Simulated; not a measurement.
## B–SiH–N⁺, quintet: reading a ladder of total energies

Geometry: that of the B–SiH–N, quartet, kept fixed.

```xyz
4

B     0.0000   -0.5645    1.7179
Si    0.0000    0.3701    0.0409
N     0.0000   -0.4396   -1.4177
H     0.0000    1.8530    0.1336
```

Basis cc-pVDZ. Correlated methods freeze the noble-gas cores, which leaves 12 electrons in 44 orbitals. Prefix R: restricted or restricted open-shell reference; prefix U: unrestricted.

Full CI isn't at hand for all of this; UCCSDT(Q) serves as the reference, and is uncertain by the last step of the cluster series or more.

UCCSD has a T1 diagnostic of 0.025 and a largest doubles amplitude of 0.05.

Runs differ by some tens of microhartree through their thresholds and, for an open shell, their frozen cores, so steps under 0.03 kcal/mol mean nothing.

```json
{"level": "UHF", "total energy (hartree)": "-368.152387"}
{"level": "UMP2", "total energy (hartree)": "-368.342876"}
{"level": "UCCSD", "total energy (hartree)": "-368.386773"}
{"level": "UCCSD(T)", "total energy (hartree)": "-368.393529"}
{"level": "UCCSDT", "total energy (hartree)": "-368.395475"}
{"level": "UCCSDT(Q)", "total energy (hartree)": "-368.395991"}
```

Problem. What is the correlation energy at UCCSDT(Q), and what share of it do UMP2 and UCCSD(T) recover?

Solution. E(corr) = -368.395991 − (-368.152387) = -0.243604 hartree = -6.629 eV. UMP2: -0.190489 / -0.243604 = 78.20 %. UCCSD(T): -0.241142 / -0.243604 = 98.99 %.

Problem. By how many kcal/mol does UCCSD(T) miss UCCSDT(Q) (1 hartree = 627.509 kcal/mol), and which steps make up the rest?

Solution. -368.393529 − (-368.395991) = 0.002462 hartree = 1.54 kcal/mol. Steps: UCCSDT − UCCSD(T) = -1.22, UCCSDT(Q) − UCCSDT = -0.32 kcal/mol. Differences between like states or geometries often cancel part of this.

Cost: 115 timed runs behind this (inputs of 4 atoms) took 0.78 s to 3.9 min of wall time each (median 9 s), on one thread of Arm Neoverse V2. For example: CCSD(T)/cc-pVDZ (14 runs), 7 to 39 s each; CCSDT(Q)/cc-pVDZ (14 runs), 45 s to 3.9 min each. Launch command: `dft run in.yaml --threads 1 --pin off --events-out ev --progress --plain --max-ram 2393MiB`. This isn't a like-for-like benchmark. The hosts were shared, and the program was a development build.
